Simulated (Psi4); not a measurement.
# C2H2F (SMILES C=[C]F): UBHLYP/aug-cc-pVDZ

Aim: the vertical doublet–quartet gap of C2H2F at UBHLYP/aug-cc-pVDZ, from 2 runs. 

Program for the calculation: Psi4 1.11.

1 further run of the same task is left out (set aside as unsound or not needed).

### Step 1. The molecule

The species is C2H2F (5 atoms), meant as a doublet with charge 0. As SMILES, `C=[C]F`. The coordinates come from a PBE0-D4/def2-TZVP relaxation.

Bond lengths: C1–C2 1.309 Å, C2–F3 1.302 Å, C1–H4 1.087 Å, C1–H5 1.080 Å. Angles: C1–C2–F3 130.3°, C2–C1–H4 120.7°, C2–C1–H5 119.9°, H4–C1–H5 119.4°.

### Step 2. Energy and gradient at UBHLYP/aug-cc-pVDZ

job.inp reads:

```
memory 1600 mb

molecule mol {
  0 2
  C      0.488200    -0.200400     0.008400
  C     -0.592700     0.393700     0.447100
  F     -1.725600     0.629500    -0.148900
  H      0.534700    -0.590400    -1.005400
  H      1.345200    -0.306200     0.657500
  symmetry c1
  no_reorient
  no_com
}

set globals {
  reference uks
  puream true
  e_convergence 1e-09
  d_convergence 1e-08
  scf_type pk
  dft_radial_points 99
  dft_spherical_points 590
  maxiter 200
}

e_tot, wfn = gradient("bhhlyp/aug-cc-pVDZ", return_wfn=True)
oeprop(wfn, "MULLIKEN_CHARGES", "DIPOLE", "LOWDIN_CHARGES")
```

Run with:

```sh
$ psi4 -n 1 job.inp job.out
```

job.out, cut to the lines that bear on the results:

```text
[...]
  Running in c1 symmetry.
[...]
  Nuclear repulsion =   60.961139739115154
[...]
  Multiplicity = 2
[...]
  Nalpha       = 12
  Nbeta        = 11
[...]
    Number of basis functions: 87
[...]
   @UKS iter   1:  -176.91707941747825   -4.47299e-01   6.24868e-03 DIIS/ADIIS
[...]
   @UKS iter  14:  -177.07465958594429   -2.27374e-12   4.52437e-09 DIIS
[...]
   @S^2 Observed:                7.691954368E-01
[...]
    Orbital Energies [Eh]
    ---------------------
    Alpha Occupied:
       1A    -25.385699     2A    -10.718616     3A    -10.611387
       4A     -1.447204     5A     -0.905826     6A     -0.728571
       7A     -0.621732     8A     -0.602349     9A     -0.589112
      10A     -0.510742    11A     -0.345841    12A     -0.337847
    Alpha Virtual:
      13A      0.013731    14A      0.033416    15A      0.036953
      16A      0.044433    17A      0.078357    18A      0.084092
      19A      0.095834    20A      0.130184    21A      0.130284
      22A      0.140298    23A      0.170526    24A      0.186877
      25A      0.212055    26A      0.228061    27A      0.240738
[...]
  @UKS Final Energy:  -177.07465958594429
   => Energetics <=
    Nuclear Repulsion Energy =             60.9611397391151542
    One-Electron Energy =                -362.7971784584976831
    Two-Electron Energy =                 136.1263274692133507
    DFT Exchange-Correlation Energy =     -11.3649483357750896
    Empirical Dispersion Energy =           0.0000000000000000
    VV10 Nonlocal Energy =                  0.0000000000000000
    Total Energy =                       -177.0746595859442891
[...]
  -Total Gradient:
     Atom            X                  Y                   Z
    ------   -----------------  -----------------  -----------------
       1       -0.002219536646     0.001439205197     0.001511526824
       2       -0.002965622464    -0.000063354574    -0.003435058170
       3        0.004138610754    -0.000733944885     0.002534651417
       4        0.000221805307    -0.000447392487    -0.000985735811
       5        0.000821764985    -0.000195812482     0.000367822717
[...]
 Multipole Moments:
 ------------------------------------------------------------------------------------
     Multipole            Electronic (a.u.)      Nuclear  (a.u.)        Total (a.u.)
 ------------------------------------------------------------------------------------
 L = 1.  Multiply by 2.5417464519 to convert [e a0] to [Debye]
 Dipole X            :         27.3782935          -26.9805648            0.3977287
 Dipole Y            :        -11.3872989           11.2036193           -0.1836797
 Dipole Z            :         -2.0409155            1.9747638           -0.0661517
 Magnitude           :                                                    0.4430603
[...]
  Mulliken Charges: (a.u.)
   Center  Symbol    Alpha    Beta     Spin     Total
       1     C     2.52244  2.76729 -0.24484  0.71027
       2     C     3.38613  2.29146  1.09467  0.32241
       3     F     4.74670  4.67545  0.07125 -0.42215
       4     H     0.71085  0.63024  0.08061 -0.34108
       5     H     0.63389  0.63556 -0.00168 -0.26945
   Total alpha = 12.00000, Total beta = 11.00000, Total charge =  0.00000
  Lowdin Charges: (a.u.)
   Center  Symbol    Alpha    Beta     Spin     Total
       1     C     2.98810  2.92651  0.06159  0.08540
[...]
```

Run time: 47 s. Hardware: 1 thread of AMD EPYC 7R43 (Zen 3), shared host; peak memory 1 GiB.

### Step 3. The quartet

c2h2f.xyz reads:

```xyz
5
C2H2F
C      0.488200    -0.200400     0.008400
C     -0.592700     0.393700     0.447100
F     -1.725600     0.629500    -0.148900
H      0.534700    -0.590400    -1.005400
H      1.345200    -0.306200     0.657500
```

calc.py reads:

```python
import psi4

psi4.set_memory(1600000000)
psi4.set_num_threads(1)
psi4.core.set_output_file('output.dat', False)

with open('c2h2f.xyz') as f:
    atoms = ''.join(f.readlines()[2:])
geom = psi4.geometry('0 4\n' + atoms + 'symmetry c1\nno_reorient\nno_com')

psi4.set_options({
    'basis': 'aug-cc-pVDZ',
    'reference': 'uks',
    'puream': True,
    'e_convergence': 1e-09,
    'd_convergence': 1e-08,
    'scf_type': 'pk',
    'dft_radial_points': 99,
    'dft_spherical_points': 590,
    'maxiter': 200,
})

result, w = psi4.gradient('BHHLYP', return_wfn=True)
psi4.oeprop(w, 'DIPOLE', 'WIBERG_LOWDIN_INDICES', 'MAYER_INDICES')
print('gradient / Eh bohr^-1')
print(result.np.round(6))
print(f'energy = {w.energy():.10f} Eh')
```

Run with:

```sh
$ python calc.py
```

output.dat, cut to the lines that bear on the results:

```text
[...]
  Running in c1 symmetry.
[...]
  Nuclear repulsion =   60.961139739115154
[...]
  Multiplicity = 4
[...]
  Nalpha       = 13
  Nbeta        = 10
[...]
    Number of basis functions: 87
[...]
   @UKS iter   1:  -176.79596387193666   -3.26184e-01   5.06175e-03 ADIIS/DIIS
[...]
   @UKS iter  12:  -176.91453976836192   -8.35598e-12   7.69642e-09 DIIS
[...]
   @S^2 Observed:                3.758233748E+00
[...]
  @UKS Final Energy:  -176.91453976836192
   => Energetics <=
    Nuclear Repulsion Energy =             60.9611397391151542
    One-Electron Energy =                -362.6196376289396994
    Two-Electron Energy =                 136.1363804437275746
    DFT Exchange-Correlation Energy =     -11.3924223222649346
    Empirical Dispersion Energy =           0.0000000000000000
    VV10 Nonlocal Energy =                  0.0000000000000000
    Total Energy =                       -176.9145397683619194
[...]
  -Total Gradient:
     Atom            X                  Y                   Z
    ------   -----------------  -----------------  -----------------
       1       -0.171775082031     0.099753633831     0.084279882210
       2        0.167238107795    -0.103836689341    -0.100373293319
       3        0.008007970388     0.002610241042     0.015870350226
       4       -0.003698353992     0.000362296115    -0.003050401198
       5        0.000224298890     0.001109246833     0.003266655573
[...]
 Multipole Moments:
 ------------------------------------------------------------------------------------
     Multipole            Electronic (a.u.)      Nuclear  (a.u.)        Total (a.u.)
 ------------------------------------------------------------------------------------
 L = 1.  Multiply by 2.5417464519 to convert [e a0] to [Debye]
 Dipole X            :         27.4471729          -26.9805648            0.4666081
 Dipole Y            :        -11.4148166           11.2036193           -0.2111974
 Dipole Z            :         -2.0406468            1.9747638           -0.0658830
 Magnitude           :                                                    0.5163991
[...]
```

The script printed:

```text
gradient / Eh bohr^-1
[[-0.171775  0.099754  0.08428 ]
 [ 0.167238 -0.103837 -0.100373]
 [ 0.008008  0.00261   0.01587 ]
 [-0.003698  0.000362 -0.00305 ]
 [ 0.000224  0.001109  0.003267]]
energy = -176.9145397684 Eh
```

It took 43 s on 1 thread of AMD EPYC 7R43 (Zen 3), shared host; peak memory 1 GiB.

### Step 4. Results

At UBHLYP/aug-cc-pVDZ:

| quantity | value |
| --- | --- |
| doublet: total energy | -177.07466 Eh |
| doublet: dipole moment | 1.13 D |
| doublet: HOMO energy (highest over α and β) | -9.00 eV |
| doublet: LUMO energy (lowest over α and β) | -1.49 eV |
| doublet: ⟨S²⟩ | 0.769 |
| doublet: largest force on an atom | 0.252 eV/Å |
| quartet: total energy | -176.91454 Eh |
| quartet: dipole moment | 1.31 D |
| quartet: HOMO energy (highest over α and β) | -4.58 eV |
| quartet: LUMO energy (lowest over α and β) | -3.04 eV |
| quartet: ⟨S²⟩ | 3.758 |
| quartet: largest force on an atom | 11.362 eV/Å |
| vertical energy of the quartet above the doublet | 4.357 eV |

**Reading.** At this shape the quartet lies 4.36 eV (100 kcal/mol) above the doublet. The largest force (doublet) is 0.25 eV/Å: the shape isn't a stationary point for this species at this level. Mulliken charges (doublet) run from -0.42 on F3 to +0.71 on C1; in a basis this large or diffuse they mean little.
